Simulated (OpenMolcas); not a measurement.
**C3H5 (SMILES C=[C]C) at ROCCSD[T]/6-31+G(d) (spherical functions)**

What is the energy difference between two shapes of C3H5 at ROCCSD[T]/6-31+G* (spherical functions)? 

Program for the calculation: OpenMolcas 26.06.

1 further run of the same task is left out (set aside as unsound or not needed).

## 1. Starting point

C3H5 has 8 atoms, charge 0, and is taken as a doublet. SMILES: `C=[C]C`. Geometry: relaxed at PBE0-D4/def2-TZVP.

Bond lengths: C1–C2 1.305 Å, C2–C3 1.459 Å, C1–H4 1.086 Å, C1–H5 1.094 Å, C3–H6 1.100 Å, C3–H7 1.093 Å, C3–H8 1.094 Å. Angles: C1–C2–C3 140.5°, C2–C1–H4 122.4°, C2–C1–H5 121.3°, C2–C3–H6 111.0°, C2–C3–H7 111.2°, C2–C3–H8 111.2°, H4–C1–H5 116.4°, H6–C3–H7 108.0°, H6–C3–H8 107.9°, H7–C3–H8 107.4°.

## 2. The energy at ROCCSD[T]/6-31+G(d) (spherical functions)

File input.xyz:

```xyz
8

C     -0.944900     0.679700    -0.871400
C     -0.231700    -0.311600    -0.412400
C      0.746600    -0.607400     0.629200
H     -1.620800     0.568300    -1.714200
H     -0.890800     1.674900    -0.420600
H      0.963600     0.287000     1.231000
H      1.687700    -0.960800     0.199000
H      0.382300    -1.387300     1.303800
```

File test.inp:

```
* C3H5 CCSD[T]

&GATEWAY
 BASLIB
 $CurrDir
 COORD
 input.xyz
 BASIS
 6-31pGs
 GROUP
 NoSym

&SEWARD

&SCF
 UHF
 SPIN
 2
 PRORBITALS
 1 2

&RASSCF
 FILEORB
 $Project.UnaOrb
 SPIN
 2
 NACTEL
 1 0 0
 INACTIVE
 11
 RAS2
 1
 OUTORBITALS
 Canonical
 ORBLISTING
 Nothing

&MOTRA
 JOBIPH
 FROZEN
 3

&CCSDT
 CCT
 TRIPLES
 1
 ITERATIONS
 50
 EXTRAPOLATION
 5 4
```

The basis set 6-31+G* is read from a file made from the Basis Set Exchange's data (not shown).

On the command line:

```sh
export MOLCAS_MEM=1860
pymolcas test.inp > test.log
```

Standard output:

```text
--- Start Module: gateway ---
[...]
--- Stop Module: gateway /rc=_RC_ALL_IS_WELL_ ---
[...]
      Basis functions           64
[...]
       Convergence after  15 Iterations
[...]
::    Total SCF energy                               -116.4364117948
[...]
      Total spin, S                                     0.5806664551
[...]
      Number of active orbitals                  1
[...]
      Spin quantum number                      0.5
[...]
      Active orbitals                            1
[...]
      Number of CSFs                             1
[...]
      Number of root(s) required                 1
[...]
      Convergence after  9 iterations
[...]
      printout of CI-coefficients larger than  0.05 for root  1
      energy=    -116.429088
      conf/sym  1     Coeff  Weight
             1  u   1.00000 1.00000
      Natural orbitals and occupation numbers for root  1
      sym 1:   1.000000
      ************************************************************************************************************************
      *                                                    Final results                                                     *
[...]
::    RASSCF root number  1 Total energy:   -116.42908825
[...]
      Total electronic charge=   23.000000
      Total            charge=   -0.000000
[...]
      Dipole Moment (debye):
      Origin of the operator (angstrom)=   -0.1129   -0.0655   -0.1767
                   X=  5.4542E-01               Y=  1.5087E-01               Z=  7.0328E-01           Total=  9.0269E-01
      Quadrupole Moment (debye*angstrom):
[...]
--- Start Module: motra ---
[...]
      *** WARNING: Default frozen orbitals is overwritten by user input.
      *** Default values:   3
[...]
--- Stop Module: motra /rc=_RC_ALL_IS_WELL_ ---
--- Start Module: ccsdt ---
[...]
      Convergence after                    15  Iterations
      Total energy (diff) :    -116.83000537      -0.00000005
[...]
       CCSD     =      -116.8300053669091
[...]
--- Stop Module: ccsdt /rc=_RC_ALL_IS_WELL_ ---
[...]
```

Run time: 15 s. Hardware: 1 thread of Arm Neoverse V1, shared host; peak memory 0.4 GiB.

## 3. The distorted shape at the same level

File input.xyz:

```xyz
8

C     -0.991124     0.627291    -1.007205
C     -0.256690    -0.538539    -0.321829
C      0.732836    -0.579534     0.653950
H     -1.576876     0.656153    -1.922665
H     -0.826421     1.674421    -0.460585
H      0.912562     0.384927     1.286535
H      1.852699    -1.061332     0.197333
H      0.593557    -1.379083     1.243612
```

File test.inp:

```
&GATEWAY
  BasLib
  $CurrDir
  Coord
  input.xyz
  Basis
  6-31pGs
  Group
  NoSym

&SEWARD

&SCF
  UHF
  Spin
  2
  PrOrbitals
  1 2

&RASSCF
  FileOrb
  $Project.UnaOrb
  Spin
  2
  Nactel
  1 0 0
  Inactive
  11
  Ras2
  1
  OutOrbitals
  Canonical
  OrbListing
  Nothing

&MOTRA
  JobIph
  Frozen
  3

&CCSDT
  CCT
  Triples
  1
  Iterations
  50
  Extrapolation
  5 4
```

The basis set 6-31+G* is read from a file made from the Basis Set Exchange's data (not shown).

On the command line:

```sh
export MOLCAS_MEM=1860
pymolcas test.inp > test.log
```

Standard output:

```text
--- Start Module: gateway ---
[...]
--- Stop Module: gateway /rc=_RC_ALL_IS_WELL_ ---
[...]
      Basis functions           64
[...]
       Convergence after  33 Iterations
[...]
::    Total SCF energy                               -116.3576789415
[...]
      Total spin, S                                     0.7854712127
[...]
      Number of active orbitals                  1
[...]
      Spin quantum number                      0.5
[...]
      Active orbitals                            1
[...]
      Number of CSFs                             1
[...]
      Number of root(s) required                 1
[...]
      Convergence after 16 iterations
[...]
      printout of CI-coefficients larger than  0.05 for root  1
      energy=    -116.329490
      conf/sym  1     Coeff  Weight
             1  u   1.00000 1.00000
      Natural orbitals and occupation numbers for root  1
      sym 1:   1.000000
      ************************************************************************************************************************
      *                                                    Final results                                                     *
[...]
::    RASSCF root number  1 Total energy:   -116.32949027
[...]
      Total electronic charge=   23.000000
      Total            charge=   -0.000000
[...]
      Dipole Moment (debye):
      Origin of the operator (angstrom)=   -0.1271   -0.1368   -0.1889
                   X=  8.2868E-01               Y=  5.1424E-02               Z=  7.9434E-01           Total=  1.1491E+00
      Quadrupole Moment (debye*angstrom):
[...]
--- Start Module: motra ---
[...]
      *** WARNING: Default frozen orbitals is overwritten by user input.
      *** Default values:   3
[...]
--- Stop Module: motra /rc=_RC_ALL_IS_WELL_ ---
--- Start Module: ccsdt ---
[...]
      Convergence after                    19  Iterations
      Total energy (diff) :    -116.74991668       0.00000000
[...]
       CCSD     =      -116.7499166795610
[...]
--- Stop Module: ccsdt /rc=_RC_ALL_IS_WELL_ ---
[...]
```

It took 19 s on 1 thread of Arm Neoverse V1, shared host; peak memory 0.4 GiB.

## 4. What came out

At ROCCSD[T]/6-31+G* (spherical functions), 3 core orbitals frozen:

```
                              quantity          value
             first shape: total energy  -116.84387 Eh
         distorted shape: total energy  -116.76838 Eh
energy change with the atoms displaced       2.054 eV
```

**Reading.** With the atoms displaced the energy rises by 2.05 eV (47 kcal/mol). The first shape isn't relaxed at this level, so the change isn't measured from a minimum.
